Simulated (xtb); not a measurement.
Input for xtb:
```
$ xtb mol.xyz --gfn 1 --chrg 2 --uhf 0 --json

# file mol.xyz
8

C     -0.00315599     0.15499744     0.00211695
O      0.17039265     1.34242476     0.01690963
O     -1.22753391    -0.39207402     0.00355055
H     -1.90744240     0.29943580     0.01779441
C      1.07040744    -0.89412184    -0.01979608
H      2.04770176    -0.42261924    -0.02046975
H      0.96302272    -1.53432562     0.85236222
H      0.95033928    -1.51055050    -0.90729357
```

Task: Predict the total energy from GFN1-xTB (xtb 6.7.1).

Result: -14.2464 Eh

Task: What HOMO-LUMO gap does GFN1-xTB give?

Result: 0.13 eV

This is the acetic acid dication at an unrelaxed geometry, run with no unpaired electrons set. Electronic smearing leaves the HOMO and LUMO fractionally occupied (1.85 and 0.15 electrons), so neither the energy nor the gap belongs to a clean closed-shell state. A triplet was not tried here and may lie lower.
